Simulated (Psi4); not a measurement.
C2H7N, triplet, at the geometry of the source list (a higher spin typed on purpose: for a closed-shell molecule this is an excited state), with bond 8-2 at 1.5 times its length; HF/6-31G in Psi4 1.11.

Psi4 was given this input:
```
memory 2 GB

molecule {
0 3
C     1.04930000    0.47290000   -0.01710000
C    -0.08340000   -0.53590000   -0.15270000
N    -1.36590000    0.14560000   -0.05470000
H     2.01030000   -0.01720000   -0.14770000
H     0.93970000    1.24960000   -0.76830000
H     1.02580000    0.93820000    0.96610000
H     0.04450000   -1.33070000    0.60370000
H    -0.02100000   -1.24045000   -1.63320000
H    -2.12890000   -0.51750000   -0.13890000
H    -1.44980000    0.60060000    0.84920000
}

set {
  basis 6-31g
  reference uhf
  stability_analysis check
  scf_type pk
}

energy('scf')
print_variables()
```

The log (banner, timings and long lists left out):

```
   => Loading Basis Set <=

    Name: 6-31G
    Role: ORBITAL
    Keyword: BASIS

         ---------------------------------------------------------
                                   SCF
               by Justin Turney, Rob Parrish, Andy Simmonett
                          and Daniel G. A. Smith
                              UHF Reference
         ---------------------------------------------------------

  ==> Geometry <==

    Molecular point group: c1
    Full point group: C1

    Geometry (in Angstrom), charge = 0, multiplicity = 3:

       Center              X                  Y                   Z               Mass
    ------------   -----------------  -----------------  -----------------  -----------------
         C            1.207143920552     0.451529394545     0.051140582202    12.000000000000
         C            0.074443920552    -0.557270605455    -0.084459417798    12.000000000000
         N           -1.208056079448     0.124229394545     0.013540582202    14.003074004430
         H            2.168143920552    -0.038570605455    -0.079459417798     1.007825032230
         H            1.097543920552     1.228229394545    -0.700059417798     1.007825032230
         H            1.183643920552     0.916829394545     1.034340582202     1.007825032230
         H            0.202343920552    -1.352070605455     0.671940582202     1.007825032230
         H            0.136843920552    -1.261820605455    -1.564959417798     1.007825032230
         H           -1.971056079448    -0.538870605455    -0.070659417798     1.007825032230
         H           -1.291956079448     0.579229394545     0.917440582202     1.007825032230

  Running in c1 symmetry.

  Rotational constants: A =      0.97238  B =      0.29831  C =      0.26017 [cm^-1]
  Rotational constants: A =  29151.14925  B =   8943.10424  C =   7799.61662 [MHz]
  Nuclear repulsion =   81.539070842772560

  Charge       = 0
  Multiplicity = 3
  Electrons    = 26
  Nalpha       = 14
  Nbeta        = 12

  ==> Algorithm <==

  SCF Algorithm Type is PK.
  DIIS enabled.
  MOM disabled.
  Fractional occupation disabled.
  Guess Type is SAD.
  Energy threshold   = 1.00e-06
  Density threshold  = 1.00e-06
  Integral threshold = 1.00e-12

  ==> Primary Basis <==

  Basis Set: 6-31G
    Blend: 6-31G
    Number of shells: 29
    Number of basis functions: 41
    Number of Cartesian functions: 41
    Spherical Harmonics?: false
    Max angular momentum: 1

  ==> Integral Setup <==

  Using in-core PK algorithm.
   Calculation information:
      Number of atoms:                  10
      Number of AO shells:              29
      Number of primitives:             70
      Number of atomic orbitals:        41
      Number of basis functions:        41

      Integral cutoff                 1.00e-12
      Number of threads:                 1

  Performing in-core PK
  Using 742182 doubles for integral storage.
  We computed 93825 shell quartets total.
  Whereas there are 94830 unique shell quartets.

  ==> DiskJK: Disk-Based J/K Matrices <==

    J tasked:                  Yes
    K tasked:                  Yes
    wK tasked:                  No
    Schwarz Cutoff:          1E-12

  Minimum eigenvalue in the overlap matrix is 8.6183817187E-03.
  Reciprocal condition number of the overlap matrix is 1.7507604413E-03.
    Using symmetric orthogonalization.

  ==> Pre-Iterations <==

  SCF Guess: Superposition of Atomic Densities via on-the-fly atomic UHF (no occupation information).

   -------------------------
    Irrep   Nso     Nmo
   -------------------------
     A         41      41
   -------------------------
    Total      41      41
   -------------------------

  ==> Iterations <==

                        Total Energy        Delta E     RMS |[F,P]|

   @UHF iter SAD:  -133.28843949264839   -1.33288e+02   0.00000e+00
   @UHF iter   1:  -133.85417534181090   -5.65736e-01   8.32239e-03 DIIS/ADIIS
   @UHF iter   2:  -133.94116424523844   -8.69889e-02   3.18187e-03 DIIS/ADIIS
   @UHF iter   3:  -133.95745237801097   -1.62881e-02   1.46274e-03 DIIS/ADIIS
   @UHF iter   4:  -133.96569595461611   -8.24358e-03   8.58534e-04 DIIS/ADIIS
   @UHF iter   5:  -133.97091335203277   -5.21740e-03   6.96236e-04 DIIS/ADIIS
   @UHF iter   6:  -133.97443838636897   -3.52503e-03   3.37303e-04 DIIS/ADIIS
   @UHF iter   7:  -133.97533628235345   -8.97896e-04   1.11706e-04 DIIS/ADIIS
   @UHF iter   8:  -133.97540208855679   -6.58062e-05   3.96590e-05 DIIS
   @UHF iter   9:  -133.97540843473354   -6.34618e-06   1.27629e-05 DIIS
   @UHF iter  10:  -133.97540898149774   -5.46764e-07   5.69305e-06 DIIS
   @UHF iter  11:  -133.97540907008161   -8.85839e-08   1.91152e-06 DIIS
   @UHF iter  12:  -133.97540908388123   -1.37996e-08   6.15236e-07 DIIS
  Energy and wave function converged.

    Wavefunction stable under totally symmetric rotations.
    Lowest totally symmetric eigenvalue: 0.143077
    Lowest UHF->UHF stability eigenvalues:
       A 0.143077

    Stability analysis over.

  ==> Post-Iterations <==

   @Spin Contamination Metric:   1.132370243E-02
   @S^2 Expected:                2.000000000E+00
   @S^2 Observed:                2.011323702E+00
   @S   Expected:                1.000000000E+00
   @S   Observed:                1.000000000E+00

    Orbital Energies [Eh]
    ---------------------

    Alpha Occupied:

[...]
    Alpha Virtual:

[...]
    Beta Occupied:

[...]
    Beta Virtual:

[...]
    Final Occupation by Irrep:
              A
    DOCC [    12 ]
    SOCC [     2 ]
    NA   [    14 ]
    NB   [    12 ]

  @UHF Final Energy:  -133.97540908388123

   => Energetics <=

    Nuclear Repulsion Energy =             81.5390708427725599
    One-Electron Energy =                -341.5470032851158066
    Two-Electron Energy =                 126.0325233584620293
    Total Energy =                       -133.9754090838812317

  UHF NO Occupations:
  HONO-2 :   12  A 1.9981275
  HONO-1 :   13  A 1.0000000
  HONO-0 :   14  A 1.0000000
  LUNO+0 :   15  A 0.0018725
  LUNO+1 :   16  A 0.0015413
  LUNO+2 :   17  A 0.0013279
  LUNO+3 :   18  A 0.0005847

Computation Completed

Properties will be evaluated at   0.000000,   0.000000,   0.000000 [a0]

Properties computed using the SCF density matrix

 Multipole Moments:

 ------------------------------------------------------------------------------------
     Multipole            Electronic (a.u.)      Nuclear  (a.u.)        Total (a.u.)
 ------------------------------------------------------------------------------------

 L = 1.  Multiply by 2.5417464519 to convert [e a0] to [Debye]
 Dipole X            :         -1.4655924            1.4336255           -0.0319669
 Dipole Y            :          0.2465305           -0.4382005           -0.1916700
 Dipole Z            :          0.7585313            0.1955019            0.9540331
 Magnitude           :                                                    0.9736213

 ------------------------------------------------------------------------------------

  Variable Map:
  ----------------------------------------------------------------------------
[...]
  Array Variable Map:
  ----------------------------------------------------------------------------
[...]
[...]
```
